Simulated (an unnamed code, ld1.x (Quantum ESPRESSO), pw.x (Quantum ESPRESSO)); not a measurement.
## Cm: one change to the TM potential, in the atom and in the bcc crystal

```
Element                 : Cm
Generator               : ld1.x (Quantum ESPRESSO) 7.5
Type                    : norm-conserving Troullier–Martins (Kleinman–Bylander form)
Functional              : PBEsol
Relativity              : scalar-relativistic
Frozen core             : [Rn]
Valence charge          : 10
Reference configuration : 5f7 6d1 7s2 7p0
Partial waves           : 7p (bound, empty): rc 3.25 bohr; 6d (bound): rc 3.25 bohr; 5f (bound): rc 1.65 bohr; 7s (bound): rc 3.05 bohr
Local potential         : the s channel
Core correction         : Bessel-smoothed model core inside 1.20 bohr
```

Change: wave 7s (bound): rc 3.05 bohr becomes 7s (bound): rc 4.50 bohr.

Cutoffs, loose and tight: the cutoffs (Ry, on a coarse ladder) from which the occupation-weighted sum of valence levels, in a spherical-Bessel basis at the reference potential, stays within 10 and 1 mRy of its value at 400 Ry. They do not see the model core or the augmentation charge, which bear on the density cutoff. Test errors are all-electron minus pseudo excitation energies from the reference, over the configurations 5f7 6d1 7s1 7p0; 5f7 6d1 7s0 7p0; 5f7 6d0 7s0 7p0; 5f7 6d1 7s1 7p1; 5f6 6d0 7s0 7p0; 5f7 6d2 7s1 7p0; 5f8 6d0 7s2 7p0; variants that change the core or the reference have their own tests.

Crystal test: bcc Cm in pw.x 7.5, no spin, 12³ k-points, Fermi–Dirac smearing 0.01 Ry, cutoffs set for each file from its atomic test. The reference is all-electron LAPW (unnamed code) with the same functional, mesh and smearing; V0 and B0 come from Birch–Murnaghan fits to the pressures at five volumes. Errors are pseudo minus all-electron; Δ is the rms difference of the E(V) curves that follow from these fits, minima aligned, over ±6 % about the mean V0. Mesh and smearing are coarse, so the numbers serve the comparison and aren't converged zero-temperature values; the lattice is a test structure that the element need not adopt. Spin polarisation and strong correlation are left out, which matters for this element.

The all-electron pressure does not pass through zero within these volumes, so pressures are compared.

Task: Does the change bring the crystal closer to the all-electron result?

Result: The mean pressure error goes from +0.68 to -7.69 GPa, so the change moves the solid further from the all-electron pressures.

```tsv
quantity	base	changed
outcome (atom)	generated	generated
cutoff, loose (atom)	110 Ry	110 Ry
cutoff, tight (atom)	140 Ry	140 Ry
bound ghosts (atom)	none	none
largest test error (meV) (atom)	-2232 over the solved tests; 1 of 7 tests not solved or not reliable	-608 over the solved tests; 2 of 7 tests not solved or not reliable
cutoffs in pw.x (Ry)	170/680	170/680
mean pressure error (GPa)	+0.68	-7.69
```

Base: Atomic configuration tests: 1 of 7 tests not solved or not reliable. Changed file: The largest radius (4.50 bohr) exceeds half the bond length (3.20 bohr), so the spheres overlap, which is one possible source of error among others. This is a poor potential for the solid. Atomic configuration tests: 2 of 7 tests not solved or not reliable. The logarithmic derivative shows an extra or strongly shifted pseudo pole above the reference energy (s near 1.35 Ry). The atomic cutoffs weigh occupied waves only.

Of two of the runs behind this, the shorter needed 2.5 s of wall time and the longer 2.6 s, on one thread of Arm Neoverse V1. The machines were shared with other jobs, which can slow a run.
